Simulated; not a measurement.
# The pair N₂···CH₂F₂: a pair, distance and angle

A grid of calculations on the pair N₂···CH₂F₂, to see where the energy is lowest and how it rises around there.

Computed with an electronic-structure code. Level: RKS PBE-D4/def2-SVPD.

### 1 The system as given

7 atoms, charge 0, spin multiplicity 1.

Atoms are counted from 1 here; the program's logs count them from 0.

Bond lengths: N1–N2 1.111 Å, F3–C4 1.372 Å, C4–F5 1.371 Å, C4–H6 1.109 Å, C4–H7 1.108 Å. Angles: F3–C4–F5 108.7°, F3–C4–H6 108.5°, F3–C4–H7 108.6°, F5–C4–H6 108.7°, F5–C4–H7 108.8°, H6–C4–H7 113.4°.

Geometry (Å):

```xyz
7
charge 0, multiplicity 1
N     0.29687   -0.15357   -3.22206
N    -0.13575    0.30092   -2.30511
F     0.93936   -0.73898    0.54412
C    -0.06285    0.03303    1.07417
F    -0.44559   -0.50790    2.27389
H     0.33528    1.05255    1.25424
H    -0.92722    0.01395    0.38085
```

This geometry comes from a loose relaxation at PBE in a small basis, which is not shown.

### 2 Geometry optimisation

The input, input.yaml:

```yaml
crystal:
  periodic: [false, false, false]
  atoms:
    - { symbol: "N", position_ang: [0.296872, -0.153573, -3.222062] }
    - { symbol: "N", position_ang: [-0.135755, 0.300918, -2.305113] }
    - { symbol: F, position_ang: [0.939356, -0.738979, 0.544121] }
    - { symbol: C, position_ang: [-0.062848, 0.033029, 1.074171] }
    - { symbol: F, position_ang: [-0.445593, -0.507899, 2.273894] }
    - { symbol: H, position_ang: [0.335284, 1.052554, 1.254237] }
    - { symbol: H, position_ang: [-0.927216, 0.013951, 0.380852] }
basis:
  gaussian: { orbitals: def2-SVPD }
hamiltonian:
  xc: pbe
  dispersion: d4
output:
  forces: true
relax:
  f_tol: 0.003
  max_steps: 120
```

Command:

```console
$ dft run input.yaml --threads 1 --pin off --max-ram 2560MiB --backend cpu --events-out ev --progress --plain --runs-dir out
```

The program printed, cut to the lines that bear on the results:

```text
Warning: RAYON_NUM_THREADS=1 ignored (pool sized by the plan → 1); use --threads N
[...]
Functional definition: PBE
[...]
1017 factors; their error is unknown
[...]
mean field -9467.15546638 eV, -347.9115463211 hartree, gradient 8.4e-5 eV, S^2 0.000000; 0 other end points of the search recorded, 0 dependent functions left out
[...]
reference -9467.15551043 eV, -347.9115479397 hartree; 20, 20 occupied and 102, 102 virtual orbitals, 1017 factors
relax step   1: F+E_penalty+E_count = -9467.22198337 eV  Δ(F+E_penalty+E_count) = +0.000e0 eV  max|allowed force component| = 8.695e-3 eV/Å  Δτ_max = 0.0000 Å  (26 SCF iters, accepted)
[...]
relax step   6: F+E_penalty+E_count = -9467.21657610 eV  Δ(F+E_penalty+E_count) = +6.630e-3 eV  max|allowed force component| = 5.723e-1 eV/Å  Δτ_max = 0.1795 Å  (38 SCF iters, rejected (line search))
[...]
relax step  11: F+E_penalty+E_count = -9467.22696537 eV  Δ(F+E_penalty+E_count) = -3.008e-4 eV  max|allowed force component| = 3.168e-1 eV/Å  Δτ_max = 0.0708 Å  (29 SCF iters, accepted)
[...]
relax step  16: F+E_penalty+E_count = -9467.22820184 eV  Δ(F+E_penalty+E_count) = -7.500e-5 eV  max|allowed force component| = 1.320e-2 eV/Å  Δτ_max = 0.0100 Å  (30 SCF iters, accepted)
[...]
relax step  19: F+E_penalty+E_count = -9467.22823254 eV  Δ(F+E_penalty+E_count) = -2.330e-6 eV  max|allowed force component| = 4.320e-3 eV/Å  Δτ_max = 0.0011 Å  (23 SCF iters, accepted)
[...]
relax step  20: F+E_penalty+E_count = -9467.22823288 eV  Δ(F+E_penalty+E_count) = -3.399e-7 eV  max|allowed force component| = 7.456e-4 eV/Å  Δτ_max = 0.0015 Å  (24 SCF iters, accepted)
1017 factors; their error is unknown
[...]
mean field -9467.16026010 eV, -347.9117224871 hartree, gradient 9.2e-6 eV, S^2 0.000000; 1 other end points of the search recorded, 0 dependent functions left out
[...]
reference -9467.16030429 eV, -347.9117241107 hartree; 20, 20 occupied and 102, 102 virtual orbitals, 1017 factors
Total energy: -9467.22827706 eV, -347.9142220642 hartree
Atom 0 at     0.367157     0.127810    -3.185819 Å, force     0.000222    -0.000113    -0.000679 eV/Å
Atom 1 at    -0.018942     0.373145    -2.173414 Å, force    -0.000183     0.000087     0.000746 eV/Å
Atom 2 at     0.823687    -0.979353     0.634188 Å, force     0.000037    -0.000161     0.000007 eV/Å
Atom 3 at    -0.107847    -0.052091     1.026457 Å, force     0.000093     0.000423    -0.000437 eV/Å
Atom 4 at    -0.249339    -0.124161     2.387775 Å, force    -0.000002    -0.000108     0.000360 eV/Å
Atom 5 at     0.263470     0.957572     0.758551 Å, force    -0.000052    -0.000029     0.000005 eV/Å
Atom 6 at    -1.078086    -0.302922     0.552362 Å, force    -0.000114    -0.000099    -0.000002 eV/Å
Dipole moment:    -0.188061     0.243914    -0.267763 e Å
```

Run time: 58 s. Hardware: 1 thread of Arm Neoverse V2, shared host; peak memory 0.13 GiB.

Relaxation path: (the energy doesn't fall at every step)

```tsv
step	energy from step 1 (eV)	largest force component (eV/Å)
1	0.0000	0.0087
2	-0.0001	0.0524
3	-0.0003	0.1238
4	-0.0007	0.2333
5	-0.0012	0.1621
6	0.0054	0.5723
7	-0.0018	0.0967
8	-0.0028	0.1302
9	-0.0037	0.1102
10	-0.0047	0.1653
11	-0.0050	0.3168
12	-0.0057	0.1310
13	-0.0059	0.0506
14	-0.0061	0.0145
15	-0.0061	0.0565
16	-0.0062	0.0132
17	-0.0062	0.0017
18	-0.0062	0.0223
19	-0.0063	0.0043
20	-0.0063	0.0007
```

Close pairs (by a distance rule), those that changed most:

```tsv
bond	before (Å)	after (Å)	change (Å)
C4–H6	1.109	1.109	-0.001
C4–H7	1.108	1.109	+0.000
N1–N2	1.111	1.111	-0.000
F3–C4	1.372	1.372	+0.000
C4–F5	1.371	1.371	-0.000
```

### 3 The part CH₂F₂ alone, at the geometry typed

The input, input.yaml:

```yaml
crystal:
  periodic: [false, false, false]
  atoms:
    - { symbol: F, position_ang: [0.823687, -0.979353, 0.634188] }
    - { symbol: C, position_ang: [-0.107847, -0.052091, 1.026457] }
    - { symbol: F, position_ang: [-0.249339, -0.124161, 2.387775] }
    - { symbol: H, position_ang: [0.26347, 0.957572, 0.758551] }
    - { symbol: H, position_ang: [-1.078086, -0.302922, 0.552362] }
basis:
  gaussian: { orbitals: def2-SVPD }
hamiltonian:
  xc: pbe
  dispersion: d4
output:
  forces: true
```

Command:

```console
$ dft run input.yaml --threads 1 --pin off --max-ram 2560MiB --backend cpu --events-out ev --progress --plain --runs-dir out
```

The program printed, cut to the lines that bear on the results:

```text
Warning: RAYON_NUM_THREADS=1 ignored (pool sized by the plan → 1); use --threads N
[...]
Functional definition: PBE
[...]
667 factors; their error is unknown
[...]
mean field -6492.17880557 eV, -238.5831705477 hartree, gradient 1.6e-5 eV, S^2 0.000000; 0 other end points of the search recorded, 0 dependent functions left out
[...]
reference -6492.17883984 eV, -238.5831718072 hartree; 13, 13 occupied and 69, 69 virtual orbitals, 667 factors
Total energy: -6492.21548748 eV, -238.5845185831 hartree
Atom 0 at     0.823687    -0.979353     0.634188 Å, force    -0.023204     0.025688    -0.006613 eV/Å
Atom 1 at    -0.107847    -0.052091     1.026457 Å, force     0.045776    -0.049003     0.005835 eV/Å
Atom 2 at    -0.249339    -0.124161     2.387775 Å, force    -0.015930     0.020712    -0.023698 eV/Å
Atom 3 at     0.263470     0.957572     0.758551 Å, force     0.021659     0.024715     0.016090 eV/Å
Atom 4 at    -1.078086    -0.302922     0.552362 Å, force    -0.028301    -0.022113     0.008386 eV/Å
Dipole moment:    -0.194972     0.246473    -0.238249 e Å
```

Run time: 1.1 s. Hardware: 1 thread of Arm Neoverse V2, shared host; peak memory 0.089 GiB.

### 4 Reference: N₂ by itself, as typed

The input, input.yaml:

```yaml
crystal:
  periodic: [false, false, false]
  atoms:
    - { symbol: "N", position_ang: [0.367157, 0.12781, -3.185819] }
    - { symbol: "N", position_ang: [-0.018942, 0.373145, -2.173414] }
basis:
  gaussian: { orbitals: def2-SVPD }
hamiltonian:
  xc: pbe
  dispersion: d4
output:
  forces: true
```

Command:

```console
$ dft run input.yaml --threads 1 --pin off --max-ram 2560MiB --backend cpu --events-out ev --progress --plain --runs-dir out
```

The program printed, cut to the lines that bear on the results:

```text
Warning: RAYON_NUM_THREADS=1 ignored (pool sized by the plan → 1); use --threads N
[...]
Functional definition: PBE
[...]
350 factors; their error is unknown
[...]
mean field -2974.92563379 eV, -109.3265005648 hartree, gradient 1.1e-5 eV, S^2 0.000000; 0 other end points of the search recorded, 0 dependent functions left out
[...]
reference -2974.92565689 eV, -109.3265014137 hartree; 7, 7 occupied and 33, 33 virtual orbitals, 350 factors
Total energy: -2974.93554325 eV, -109.3268647306 hartree
Atom 0 at     0.367157     0.127810    -3.185819 Å, force     0.000139    -0.000088    -0.000365 eV/Å
Atom 1 at    -0.018942     0.373145    -2.173414 Å, force    -0.000139     0.000088     0.000365 eV/Å
Dipole moment:    -0.000000     0.000000     0.000000 e Å
```

Wall time 0.27 s (1 thread of Arm Neoverse V2, shared host); peak memory 0.068 GiB.

### 5 The grid

- distance C4···N2: 11 values from 2.713 to 5.313 Å
- turn of N1, N2 about C4: 11 values from −120 to 120 °

Nothing else is relaxed (both partners rigid). Energies count from the two partners far apart, frozen as in the relaxed pair, each in its own basis (no counterpoise correction). Points are written as (first, second).

Of the runs on the grid, 3 are shown in the steps below; the others differ only in the two coordinates.

### 6 Grid point (3.194 Å, 0°)

The input, input.yaml:

```yaml
crystal:
  periodic: [false, false, false]
  atoms:
    - { symbol: "N", position_ang: [0.366187, 0.123172, -3.150912] }
    - { symbol: "N", position_ang: [-0.019912, 0.368507, -2.138508] }
    - { symbol: F, position_ang: [0.823687, -0.979353, 0.634188] }
    - { symbol: C, position_ang: [-0.107847, -0.052091, 1.026457] }
    - { symbol: F, position_ang: [-0.249339, -0.124161, 2.387775] }
    - { symbol: H, position_ang: [0.26347, 0.957572, 0.758551] }
    - { symbol: H, position_ang: [-1.078086, -0.302922, 0.552362] }
basis:
  gaussian: { orbitals: def2-SVPD }
hamiltonian:
  xc: pbe
  dispersion: d4
output:
  forces: true
```

Command:

```console
$ dft run input.yaml --threads 1 --pin off --max-ram 2560MiB --backend cpu --events-out ev --progress --plain --runs-dir out
```

The program printed, cut to the lines that bear on the results:

```text
Warning: RAYON_NUM_THREADS=1 ignored (pool sized by the plan → 1); use --threads N
[...]
Functional definition: PBE
[...]
1017 factors; their error is unknown
[...]
mean field -9467.15938962 eV, -347.9116904973 hartree, gradient 8.1e-5 eV, S^2 0.000000; 0 other end points of the search recorded, 0 dependent functions left out
[...]
reference -9467.15943373 eV, -347.9116921186 hartree; 20, 20 occupied and 102, 102 virtual orbitals, 1017 factors
Total energy: -9467.22808624 eV, -347.9142150518 hartree
Atom 0 at     0.366187     0.123172    -3.150912 Å, force     0.000118     0.000081    -0.001542 eV/Å
Atom 1 at    -0.019912     0.368507    -2.138508 Å, force    -0.000015     0.001632    -0.009258 eV/Å
Atom 2 at     0.823687    -0.979353     0.634188 Å, force     0.001636    -0.002249     0.002849 eV/Å
Atom 3 at    -0.107847    -0.052091     1.026457 Å, force    -0.002349     0.001986     0.004788 eV/Å
Atom 4 at    -0.249339    -0.124161     2.387775 Å, force     0.000974    -0.001296     0.001547 eV/Å
Atom 5 at     0.263470     0.957572     0.758551 Å, force    -0.001510    -0.001346     0.000580 eV/Å
Atom 6 at    -1.078086    -0.302922     0.552362 Å, force     0.001145     0.001191     0.001036 eV/Å
Dipole moment:    -0.187875     0.243786    -0.268192 e Å
```

It took 2.3 s on 1 thread of Arm Neoverse V2, shared host; peak memory 0.12 GiB.

That is −7.4 kJ/mol from the zero.

### 7 Grid point (2.816 Å, −120°)

Edit input.yaml of step 6 so:

```diff
@@ -3,4 +3,4 @@
   atoms:
-    - { symbol: "N", position_ang: [0.366187, 0.123172, -3.150912] }
-    - { symbol: "N", position_ang: [-0.019912, 0.368507, -2.138508] }
+    - { symbol: "N", position_ang: [1.915173, -2.543168, 3.122632] }
+    - { symbol: "N", position_ang: [1.534186, -1.994606, 2.234852] }
     - { symbol: F, position_ang: [0.823687, -0.979353, 0.634188] }
```

Command:

```console
$ dft run input.yaml --threads 1 --pin off --max-ram 2560MiB --backend cpu --events-out ev --progress --plain --runs-dir out
```

The program printed, cut to the lines that bear on the results:

```text
Warning: RAYON_NUM_THREADS=1 ignored (pool sized by the plan → 1); use --threads N
[...]
Functional definition: PBE
[...]
1017 factors; their error is unknown
[...]
mean field -9466.06723079 eV, -347.8715544008 hartree, gradient 6.0e-5 eV, S^2 0.000000; 0 other end points of the search recorded, 0 dependent functions left out
[...]
reference -9466.06727050 eV, -347.8715558601 hartree; 20, 20 occupied and 102, 102 virtual orbitals, 1017 factors
Total energy: -9466.15175628 eV, -347.8746606552 hartree
Atom 0 at     1.915173    -2.543168     3.122632 Å, force     0.121632    -0.186045     0.353478 eV/Å
Atom 1 at     1.534186    -1.994606     2.234852 Å, force     1.438599    -1.936023     2.498670 eV/Å
Atom 2 at     0.823687    -0.979353     0.634188 Å, force    -1.425841     1.945338    -2.643142 eV/Å
Atom 3 at    -0.107847    -0.052091     1.026457 Å, force     0.099396    -0.038252    -0.410642 eV/Å
Atom 4 at    -0.249339    -0.124161     2.387775 Å, force    -0.185842     0.174598     0.139568 eV/Å
Atom 5 at     0.263470     0.957572     0.758551 Å, force    -0.010242     0.032996     0.033136 eV/Å
Atom 6 at    -1.078086    -0.302922     0.552362 Å, force    -0.037701     0.007387     0.028932 eV/Å
Dipole moment:    -0.214301     0.274872    -0.286841 e Å
```

It took 2.6 s on 1 thread of Arm Neoverse V2, shared host; peak memory 0.13 GiB.

On the map this point reads 96.4 kJ/mol.

### 8 The run at (3.698 Å, 72°)

Edit input.yaml of step 7 so:

```diff
@@ -3,4 +3,4 @@
   atoms:
-    - { symbol: "N", position_ang: [1.915173, -2.543168, 3.122632] }
-    - { symbol: "N", position_ang: [1.534186, -1.994606, 2.234852] }
+    - { symbol: "N", position_ang: [-3.010501, 3.294593, -0.568249] }
+    - { symbol: "N", position_ang: [-2.500346, 2.632394, 0.163501] }
     - { symbol: F, position_ang: [0.823687, -0.979353, 0.634188] }
```

Command:

```console
$ dft run input.yaml --threads 1 --pin off --max-ram 2560MiB --backend cpu --events-out ev --progress --plain --runs-dir out
```

The program printed, cut to the lines that bear on the results:

```text
Warning: RAYON_NUM_THREADS=1 ignored (pool sized by the plan → 1); use --threads N
[...]
Functional definition: PBE
[...]
1017 factors; their error is unknown
[...]
mean field -9467.14302776 eV, -347.9110892103 hartree, gradient 6.5e-5 eV, S^2 0.000000; 0 other end points of the search recorded, 0 dependent functions left out
[...]
reference -9467.14307389 eV, -347.9110909054 hartree; 20, 20 occupied and 102, 102 virtual orbitals, 1017 factors
Total energy: -9467.20142603 eV, -347.9132353069 hartree
Atom 0 at    -3.010501     3.294593    -0.568249 Å, force    -0.008640     0.009011     0.001063 eV/Å
Atom 1 at    -2.500346     2.632394     0.163501 Å, force     0.035801    -0.039023     0.005879 eV/Å
Atom 2 at     0.823687    -0.979353     0.634188 Å, force    -0.006294     0.007352    -0.004389 eV/Å
Atom 3 at    -0.107847    -0.052091     1.026457 Å, force     0.021327    -0.022126    -0.000103 eV/Å
Atom 4 at    -0.249339    -0.124161     2.387775 Å, force    -0.015044     0.020626    -0.028867 eV/Å
Atom 5 at     0.263470     0.957572     0.758551 Å, force    -0.002187     0.022712     0.014967 eV/Å
Atom 6 at    -1.078086    -0.302922     0.552362 Å, force    -0.024962     0.001449     0.011449 eV/Å
Dipole moment:    -0.214269     0.267545    -0.241645 e Å
```

Wall time 2.2 s (1 thread of Arm Neoverse V2, shared host); peak memory 0.12 GiB.

That is −4.9 kJ/mol from the zero.

### 9 The map

119 points were computed, and 2 have no value (skipped by design, atoms too close, or no result). Energies in kJ/mol, from the two partners far apart, frozen as in the relaxed pair, each in its own basis (no counterpoise correction):

| turn of N1, N2 about C4 (°) ↓, distance C4···N2 (Å) → | 2.713 | 2.816 | 2.986 | 3.194 | 3.433 | 3.698 | 3.984 | 4.291 | 4.615 | 4.956 | 5.313 |
| --- | --- | --- | --- | --- | --- | --- | --- | --- | --- | --- | --- |
| 120 | 48.3 | 32.3 | 15.4 | 4.7 | −0.5 | −2.3 | −2.4 | −1.9 | −1.2 | −0.7 | −0.4 |
| 96 | 4.3 | 0.2 | −3.5 | −5.1 | −5.2 | −4.5 | −3.4 | −2.3 | −1.4 | −0.8 | −0.4 |
| 72 | 6.3 | 1.3 | −3.4 | −5.5 | −5.7 | −4.9 | −3.7 | −2.6 | −1.7 | −1.0 | −0.6 |
| 48 | 10.5 | 4.1 | −2.0 | −5.0 | −5.6 | −4.9 | −3.8 | −2.7 | −1.8 | −1.2 | −0.7 |
| 24 | 6.4 | 1.1 | −3.8 | −6.0 | −6.1 | −5.2 | −4.0 | −2.9 | −1.9 | −1.2 | −0.8 |
| 0 | 0.8 | −3.0 | −6.3 | −7.4 | −7.0 | −5.9 | −4.5 | −3.2 | −2.1 | −1.3 | −0.8 |
| −24 | 28.5 | 17.4 | 5.9 | −1.2 | −4.4 | −5.1 | −4.5 | −3.4 | −2.4 | −1.6 | −1.0 |
| −48 | 247.0 | 178.5 | 99.9 | 45.2 | 15.4 | 2.1 | −2.4 | −3.2 | −2.7 | −1.9 | −1.3 |
| −72 | – | – | 298.6 | 137.9 | 51.7 | 14.3 | 1.0 | −2.5 | −2.6 | −2.0 | −1.3 |
| −96 | 577.8 | 409.7 | 224.5 | 101.9 | 37.4 | 9.6 | 0.0 | −2.3 | −2.1 | −1.5 | −0.9 |
| −120 | 138.6 | 96.4 | 51.0 | 21.2 | 5.7 | −0.7 | −2.5 | −2.4 | −1.7 | −1.1 | −0.6 |

The largest force on an atom (eV/Å) at each point:

```csv
"turn of N1, N2 about C4 (°) ↓, distance C4···N2 (Å) →",2.713,2.816,2.986,3.194,3.433,3.698,3.984,4.291,4.615,4.956,5.313
120,2.0,1.4,0.8,0.4,0.2,0.1,0.1,0.1,0.1,0.1,0.1
96,0.4,0.3,0.1,0.1,0.1,0.1,0.1,0.0,0.0,0.1,0.1
72,0.5,0.3,0.1,0.1,0.0,0.1,0.0,0.0,0.0,0.1,0.1
48,0.7,0.4,0.2,0.1,0.0,0.0,0.0,0.0,0.0,0.0,0.1
24,0.6,0.4,0.2,0.0,0.0,0.0,0.0,0.0,0.0,0.1,0.1
0,0.4,0.3,0.1,0.0,0.0,0.0,0.0,0.1,0.1,0.1,0.1
−24,1.5,1.1,0.6,0.3,0.1,0.1,0.1,0.1,0.1,0.1,0.1
−48,9.1,6.9,4.1,2.1,0.9,0.3,0.1,0.1,0.1,0.1,0.1
−72,–,–,10.7,5.3,2.2,0.8,0.3,0.1,0.1,0.1,0.1
−96,18.2,13.6,8.0,3.9,1.6,0.6,0.2,0.1,0.1,0.1,0.1
−120,5.0,3.6,2.1,1.0,0.5,0.2,0.1,0.1,0.1,0.1,0.1
```

The dipole moment (D) at each point:

```tsv
turn of N1, N2 about C4 (°) ↓, distance C4···N2 (Å) →	2.713	2.816	2.986	3.194	3.433	3.698	3.984	4.291	4.615	4.956	5.313
120	1.74	1.77	1.80	1.83	1.84	1.86	1.86	1.87	1.88	1.88	1.88
96	1.96	1.96	1.96	1.96	1.95	1.95	1.94	1.93	1.92	1.91	1.91
72	2.03	2.04	2.05	2.05	2.03	2.01	1.99	1.98	1.96	1.95	1.94
48	2.06	2.07	2.08	2.08	2.06	2.04	2.02	2.00	1.98	1.96	1.95
24	2.06	2.06	2.06	2.05	2.04	2.02	1.99	1.98	1.96	1.95	1.93
0	1.95	1.96	1.96	1.96	1.96	1.95	1.94	1.93	1.92	1.92	1.91
−24	1.71	1.75	1.80	1.84	1.86	1.88	1.89	1.89	1.89	1.89	1.89
−48	2.37	2.17	2.00	1.93	1.91	1.90	1.89	1.89	1.89	1.89	1.89
−72	–	–	2.47	2.22	2.07	1.99	1.94	1.92	1.91	1.91	1.90
−96	2.58	2.52	2.37	2.20	2.07	2.00	1.95	1.93	1.92	1.91	1.91
−120	2.24	2.17	2.08	2.02	1.97	1.95	1.93	1.92	1.92	1.91	1.91
```

### 10 Summary of results

| quantity | value |
| --- | --- |
| lowest point | (3.194 Å, 0°), −7.4 kJ/mol |
| highest computed point (blank points may lie higher) | (2.713 Å, −96°), 585.2 kJ/mol above the lowest |
| largest force on an atom (eV/Å) | 0.0 at (3.194 Å, 0°) to 18.2 at (2.713 Å, −96°); 0.0 at the lowest point |
| dipole moment (D) | 1.71 at (2.713 Å, −24°) to 2.58 at (2.713 Å, −96°); 1.96 at the lowest point |
| time for the whole task | 9.7 min on 1 thread, shared host |

The lowest computed point is at (3.194 Å, 0°), −7.4 kJ/mol from the two partners far apart, frozen as in the relaxed pair, each in its own basis (no counterpoise correction). The grid is coarse, so the lowest point of the scanned range may lie between grid points; coordinates that were held can hide deeper minima. The highest computed point, (2.713 Å, −96°), lies 585.2 kJ/mol above the lowest. Between some neighbouring points the energy changes steeply, from close contacts of the rigid frames or a change of state; the map doesn't tell which. No counterpoise correction was made, so wells between separate parts tend to come out somewhat too deep.
